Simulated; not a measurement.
C4H5F can be A, `CC1=CC1F`, or B, `CC1(F)C=C1`.

Calculated with an electronic-structure code (gas phase, PBE0-D4/def2-TZVP geometries, no zero-point term in ΔE). CCSD(T)/CBS adds triple-zeta CCSD(T) − MP2 to the extrapolated MP2 energy (def2 sets, frozen cores). DFT in def2-TZVPP. B3LYP here is the variant with VWN-RPA as its local correlation; programs differ in this.

Question: Which is lower in electronic energy at CCSD(T)/CBS, and by how much? (An estimate is asked.)

Answer: The calculation gave: A, by 7.3 kJ/mol.

Question: Give E(B) − E(A) in kJ/mol with PBE-D4, r2SCAN-D4, LDA (SPW92), CCSD/def2-TZVPP, B3LYP, BLYP-D4, ωB97M-V. (Estimate.)

Answer: Computed: PBE-D4 13.8, r2SCAN-D4 10.9, LDA (SPW92) 12.0, CCSD/def2-TZVPP 8.6, B3LYP 14.0, BLYP-D4 13.0, ωB97M-V 8.6. None reverses the order clearly.

Question: Does the order hold for the free energy at 298.15 K (harmonic terms from PBE0-D4)? (Estimate.)

Answer: The calculation gave: Yes: G(B) − G(A) = +7.2 kJ/mol.

Largest T1 diagnostic: 0.011.

Leaving LDA and LC-ωPBE aside and taking each functional with its dispersion term where it has one, the values spread over 5.3 kJ/mol, from ωB97M-V to PBE-D4.

Wall times of runs on species here (10 atoms): BLYP-D4/def2-TZVPP single point (2 runs), 2 to 2.9 s each; PBE0-D4/def2-TZVP vibrational analysis (2 runs), 2.4 to 3.4 min each. They ran on 2 threads of Arm Neoverse V1 or Arm Neoverse V2. The hosts were shared, and the program was a development build.
